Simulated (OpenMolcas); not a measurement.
# NClO (nitrosyl chloride): a chain of runs

Wanted: a single-point energy (singlet NClO, HF/ANO-RCC-MB), then the excited states (singlet NClO, CASSCF(8,7)/ANO-RCC-VDZP), then the excited states (singlet NClO, CASPT2(8,7)/ANO-RCC-VDZP), then the energy (doublet NClO+, CASPT2(7,7)/ANO-RCC-VDZP) of ClNO. 

The results are computed with OpenMolcas 26.06.

**1. The structure to begin with**

NClO has 3 atoms, charge 0, and is taken as a singlet. SMILES: `O=NCl`. Geometry: relaxed at GFN2-xTB.

Bond lengths: O1–N2 1.163 Å, N2–Cl3 1.793 Å. Angles: O1–N2–Cl3 115.6°.

**2. A single-point energy at HF/ANO-RCC-MB (DKH2) (run 1)**

struct.xyz reads:

```xyz
3

O      0.995450    -0.326040     0.512650
N      0.005860    -0.551390    -0.056070
Cl    -1.001310     0.877440    -0.456580
```

step1.inp reads:

```
* ClNO Hartree-Fock

&gateway
  coord=struct.xyz
  basis=ANO-RCC-MB
  group=NoSym

&seward

&scf
  prorbitals=0
```

Launch:

```
$ export MOLCAS_MEM=1860
$ pymolcas step1.inp > step1.log
```

Standard output, shortened:

```text
--- Start Module: gateway ---
[...]
--- Stop Module: gateway /rc=_RC_ALL_IS_WELL_ ---
--- Start Module: seward ---
[...]
      Basis functions           19
--- Stop Module: seward /rc=_RC_ALL_IS_WELL_ ---
--- Start Module: scf ---
[...]
       Convergence after  12 Iterations
[...]
::    Total SCF energy                               -590.0218132240
[...]
      Total spin, S                                     0.0000000000
[...]
      Total electronic charge=   32.000000
      Total            charge=   -0.000000
[...]
      Dipole Moment (debye):
      Origin of the operator (angstrom)=   -0.2926    0.2732   -0.1316
                   X= -1.3209E-01               Y= -1.2040E-01               Z= -8.5623E-02           Total=  1.9818E-01
      Quadrupole Moment (debye*angstrom):
[...]
--- Stop Module: scf /rc=_RC_ALL_IS_WELL_ ---
[...]
```

Run time: 2 s. Hardware: 1 thread of Arm Neoverse V1, shared host; peak memory 0.37 GiB.

**3. The excited states at CASSCF(8,7)/ANO-RCC-VDZP (DKH2, 3 states averaged) (run 2)**

struct.xyz is that of step 2.

step2.input reads:

```
&GATEWAY
Coord=struct.xyz
Basis=ANO-RCC-MB
Group=NoSym
&SEWARD
&RASSCF
FileOrb=$CurrDir/step1.ScfOrb
Spin=1
Nactel=8 0 0
Inactive=12
Ras2=7
CIRoot=3 3 1
OrbListing=Nothing
>>> COPY $Project.RunFile RUNFIL1
>>> COPY $Project.RasOrb INPORB
&GATEWAY
Coord=struct.xyz
Basis=ANO-RCC-VDZP
Group=NoSym
&SEWARD
>>> COPY $Project.RunFile RUNFIL2
&EXPBAS
&RASSCF
FileOrb=$Project.ExpOrb
Spin=1
Nactel=8 0 0
Inactive=12
Ras2=7
CIRoot=3 3 1
OrbListing=Nothing
OrbAppear=Compact
```

Launch:

```
$ export MOLCAS_MEM=1860
$ pymolcas step2.input > step2.log
```

Standard output, shortened:

```text
--- Start Module: gateway ---
[...]
--- Stop Module: gateway /rc=_RC_ALL_IS_WELL_ ---
[...]
      Basis functions           19
[...]
      Number of active orbitals                  7
[...]
      Spin quantum number                      0.0
[...]
      Active orbitals                            7
[...]
      Number of CSFs                           490
[...]
      Number of root(s) required                 3
[...]
      Convergence after 42 iterations
[...]
      Natural orbitals and occupation numbers for root  1
      sym 1:   1.897070   1.979986   1.994319   1.912112   0.108358   0.105664   0.002491
      Natural orbitals and occupation numbers for root  2
      sym 1:   1.972735   1.907787   1.997387   1.013155   1.027965   0.079310   0.001662
      Natural orbitals and occupation numbers for root  3
      sym 1:   1.962444   1.975282   1.038510   1.909817   1.007939   0.104048   0.001960
      ************************************************************************************************************************
      *                                                    Final results                                                     *
[...]
::    RASSCF root number  1 Total energy:   -590.11848046
::    RASSCF root number  2 Total energy:   -590.02658718
::    RASSCF root number  3 Total energy:   -589.95814978
[...]
      Basis functions           46
[...]
--- Start Module: expbas ---
[...]
--- Stop Module: expbas /rc=_RC_ALL_IS_WELL_ ---
[...]
      Convergence after 40 iterations
[...]
      Natural orbitals and occupation numbers for root  1
      sym 1:   1.902649   1.978087   1.999394   1.933474   0.097316   0.087046   0.002035
      Natural orbitals and occupation numbers for root  2
      sym 1:   1.969170   1.916351   1.998757   1.012550   1.019680   0.072961   0.010532
      Natural orbitals and occupation numbers for root  3
      sym 1:   1.964405   1.986159   1.008730   1.937952   1.021345   0.068031   0.013379
      ************************************************************************************************************************
      *                                                    Final results                                                     *
[...]
::    RASSCF root number  1 Total energy:   -590.33582868
::    RASSCF root number  2 Total energy:   -590.24370846
::    RASSCF root number  3 Total energy:   -590.18095522
[...]
      Total electronic charge=   32.000000
      Total            charge=   -0.000000
[...]
```

Wall time 12 s (1 thread of Arm Neoverse V1, shared host); peak memory 0.38 GiB.

The roots found:

| excited state | energy (eV) |
| --- | --- |
| 1 | 2.507 |
| 2 | 4.214 |

**4. The vertical excitations at CASPT2(8,7)/ANO-RCC-VDZP (DKH2, ipea shift 0.25 Eh, pt2 variant MS, 3 states averaged) (run 3)**

struct.xyz is that of step 3.

step3.input reads:

```
&GATEWAY
  Coord=struct.xyz
  Basis=ANO-RCC-VDZP
  Group=NoSym

&SEWARD

&RASSCF
  FileOrb=$CurrDir/step2.RasOrb
  Spin=1
  Nactel=8 0 0
  Inactive=12
  Ras2=7
  CIRoot=3 3 1
  OrbListing=Nothing
  OrbAppear=Compact

&CASPT2
  Multistate=all
  Imaginary=0.2

&RASSI
  NrOfJobIphs=1 all
  IphNames
  JOBMIX
  EJob
```

Launch:

```
$ export MOLCAS_MEM=1860
$ pymolcas step3.input > step3.log
```

Standard output, shortened:

```text
--- Start Module: gateway ---
[...]
--- Stop Module: gateway /rc=_RC_ALL_IS_WELL_ ---
[...]
      Basis functions           46
[...]
      Number of active orbitals                  7
[...]
      Spin quantum number                      0.0
[...]
      Active orbitals                            7
[...]
      Number of CSFs                           490
[...]
      Number of root(s) required                 3
[...]
      Convergence after  5 iterations
[...]
      printout of CI-coefficients larger than  0.05 for root  1
      energy=    -590.335828
      conf/sym  1111111     Coeff  Weight
             1  2222000   0.91947 0.84543
             4  222u0d0  -0.24346 0.05927
             6  2220020  -0.12132 0.01472
            33  2u220d0  -0.07793 0.00607
            37  2u2d020  -0.06231 0.00388
            51  u222d00   0.08601 0.00740
[...]
      Natural orbitals and occupation numbers for root  1
      sym 1:   1.902651   1.978086   1.999394   1.933479   0.097314   0.087041   0.002035
      Natural orbitals and occupation numbers for root  2
      sym 1:   1.969170   1.916353   1.998757   1.012550   1.019680   0.072958   0.010532
      Natural orbitals and occupation numbers for root  3
      sym 1:   1.964406   1.986159   1.008731   1.937954   1.021344   0.068027   0.013379
      ************************************************************************************************************************
      *                                                    Final results                                                     *
[...]
::    RASSCF root number  1 Total energy:   -590.33582808
::    RASSCF root number  2 Total energy:   -590.24370833
[...]
      Total electronic charge=   32.000000
      Total            charge=   -0.000000
[...]
--- Start Module: caspt2 ---
[...]
::    MS-CASPT2 Root  3     Total energy:   -590.59456950
[...]
--- Stop Module: caspt2 /rc=_RC_ALL_IS_WELL_ ---
[...]
::    RASSI State    1     Total energy:    -590.75229523998973
::    RASSI State    2     Total energy:    -590.65137305095686
::    RASSI State    3     Total energy:    -590.59456949558376
[...]
  SPIN-FREE ENERGIES:
  (Shifted by EMIN (a.u.) =       -590.7522952400)
 SF State       Relative EMIN(au)   Rel lowest level(eV)    D:o, cm**(-1)
     1             0.0000000000        0.0000000000              0.0000
     2             0.1009221890        2.7462326666          22149.8602
     3             0.1577257444        4.2919361520          34616.7996
[...]
```

It took 6.3 s on 1 thread of Arm Neoverse V1, shared host; peak memory 0.38 GiB.

The roots found:

| excited state | energy (eV) | strength |
| --- | --- | --- |
| 1 | 2.746 | 0.0002 |
| 2 | 4.292 | 0.0000 |

**5. The doublet cation: a single-point energy at CASPT2(7,7)/ANO-RCC-VDZP (DKH2, ipea shift 0.25 Eh, pt2 variant SS) (run 4)**

step4.input reads:

```
* ClNO CASPT2

&GATEWAY
 COORD
 3
 angstrom
 O        0.995450      -0.326040       0.512650
 N        0.005860      -0.551390      -0.056070
 Cl      -1.001310       0.877440      -0.456580
 BASIS=ANO-RCC-VDZP
 GROUP=NoSym

&SEWARD

&RASSCF
 FILEORB=$CurrDir/step2.RasOrb
 SPIN=2
 NACTEL=7 0 0
 INACTIVE=12
 RAS2=7
 ORBLISTING=Nothing
 ORBAPPEAR=Compact

&CASPT2
 IMAGINARY=0.2

&RASSI
 NROFJOBIPHS=1 all
 IPHNAMES
 JOBMIX
 EJOB
```

Launch:

```
$ export MOLCAS_MEM=1860
$ pymolcas step4.input > step4.log
```

Standard output, shortened:

```text
--- Start Module: gateway ---
[...]
--- Stop Module: gateway /rc=_RC_ALL_IS_WELL_ ---
[...]
      Basis functions           46
[...]
      Number of active orbitals                  7
[...]
      Spin quantum number                      0.5
[...]
      Active orbitals                            7
[...]
      Number of CSFs                           784
[...]
      Number of root(s) required                 1
[...]
      Convergence after 47 iterations
[...]
      printout of CI-coefficients larger than  0.05 for root  1
      energy=    -590.012122
      conf/sym  1111111     Coeff  Weight
             1  222u000  -0.95606 0.91404
            12  2u2d0u0  -0.08558 0.00732
            29  ud22u00  -0.07875 0.00620
            39  2u2u0d0  -0.05399 0.00292
            50  uu22d00   0.07024 0.00493
            88  220u002  -0.06135 0.00376
[...]
      Natural orbitals and occupation numbers for root  1
      sym 1:   1.918721   1.945417   1.970659   1.014979   0.081449   0.039888   0.028888
      ************************************************************************************************************************
      *                                                    Final results                                                     *
[...]
::    RASSCF root number  1 Total energy:   -590.01212243
[...]
      Total electronic charge=   31.000000
      Total            charge=    1.000000
[...]
      Dipole Moment (debye):
      Origin of the operator (angstrom)=   -0.2926    0.2732   -0.1316
                   X=  1.4069E+00               Y= -1.0969E+00               Z=  6.5615E-01           Total=  1.9008E+00
      Center of Charge (angstrom)
[...]
--- Start Module: caspt2 ---
[...]
      E2 (Variational):          -0.3348651427
      Total energy:            -590.3469875726
[...]
      Reference weight:           0.89480
[...]
::    CASPT2 Root  1     Total energy:   -590.34698757
[...]
--- Stop Module: caspt2 /rc=_RC_ALL_IS_WELL_ ---
--- Start Module: rassi ---
[...]
::    RASSI State    1     Total energy:    -590.34698757262947
[...]
  SPIN-FREE ENERGIES:
  (Shifted by EMIN (a.u.) =       -590.3469875726)
 SF State       Relative EMIN(au)   Rel lowest level(eV)    D:o, cm**(-1)
     1             0.0000000000        0.0000000000              0.0000
[...]
--- Stop Module: rassi /rc=_RC_ALL_IS_WELL_ ---
[...]
```

Wall time 7.5 s (1 thread of Arm Neoverse V1, shared host); peak memory 0.38 GiB.

**6. Overview of the runs**

| run | level | task | active rule | partner | energy (Eh) | dipole moment (D) of the reference | wall time |
| --- | --- | --- | --- | --- | --- | --- | --- |
| 1 | HF/ANO-RCC-MB (DKH2) | energy | – | base | -590.021813 | 0.20 | 2 s |
| 2 | CASSCF(8,7)/ANO-RCC-VDZP (DKH2, 3 states averaged) | excited | frontier window | base | -590.335829 | 1.09 | 12 s |
| 3 | CASPT2(8,7)/ANO-RCC-VDZP (DKH2, ipea shift 0.25 Eh, pt2 variant MS, 3 states averaged) | excited | frontier window | base | -590.752295 | 1.09 | 6.3 s |
| 4 | CASPT2(7,7)/ANO-RCC-VDZP (DKH2, ipea shift 0.25 Eh, pt2 variant SS) | energy | frontier window | cation | -590.346988 | – | 7.5 s |

**7. What came out**

| quantity | value |
| --- | --- |
| doublet cation: total energy | -590.34699 Eh |

What this shows: In run 1 the basis is minimal, so the values are rough. All runs together took 28 s, the longest 12 s.
